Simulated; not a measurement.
A nudged elastic band was laid between two geometries of BFH₂O (5 atoms, charge 0, multiplicity 1).

Computed with RKS PBE0-D4/def2-SVPD.

| Quantity | Value |
| --- | --- |
| movable images | 5 |
| climbing image | yes |
| spring | 5.0 eV/Å² |
| optimiser | quadratic models (default) |
| start path | through a guess of the saddle point |
| force threshold | 0.05 eV/Å |
| iteration limit | 60 |
| end points | relaxed |

First end point:

```xyz
5
Properties=species:S:1:pos:R:3
B 0.138 -0.056 0.307
H 0.392 0.326 1.415
F 1.136 -0.271 -0.560
O -1.132 -0.270 -0.072
H -1.219 -0.575 -0.982
```

Last end point:

```xyz
5
Properties=species:S:1:pos:R:3
B -0.491 -0.184 0.054
H 1.373 0.116 0.568
F 2.282 0.257 0.802
O -1.727 -0.369 -0.245
H -2.122 -0.668 -1.071
```

Question: Which bonds break or form, and what moves?

Answer: Bonds broken: B1–H2, B1–F3. Bonds formed: H2–F3. BFH2O becomes BHO + FH.

Question: Give the energies along the band, and the barrier.

Answer: It converged. The highest image is number 3 of 0 to 6, 4.46 eV above the first end and 0.71 eV above the last; the last end lies 3.75 eV above the first. Neighbouring images differ by up to 2.9 eV, so the band resolves the path poorly. A vibrational analysis at the climbing image gives one clearly imaginary mode, 1179i cm⁻¹: a first-order saddle point. The orbitals stay closed-shell, which can raise the energy where a bond breaks towards radicals; this wasn't checked here.

```
image  path coordinate (Å)  energy (eV)  B1–H2 (Å)  B1–F3 (Å)  H2–F3 (Å)
    0                 0.00         0.00       1.20       1.34       2.19
    1                 0.68         0.50       1.20       1.33       2.12
    2                 1.35         1.52       1.18       1.44       1.70
    3                 2.03         4.46       1.36       1.95       1.16
    4                 2.70         3.97       1.79       2.54       0.96
    5                 3.37         3.81       1.89       2.81       0.95
    6                 4.04         3.75       1.96       2.91       0.95
```

Question: What is the geometry of the highest image?

Answer: 
```xyz
5
Properties=species:S:1:pos:R:3
B -0.301 -0.229 0.427
H 0.909 0.045 0.990
F 1.547 0.248 0.040
O -0.953 -0.339 -0.687
H -1.887 -0.572 -0.661
```

Run time: 2.3 min on 1 thread of Arm Neoverse V1, on a shared host, peak memory 0.13 GiB.
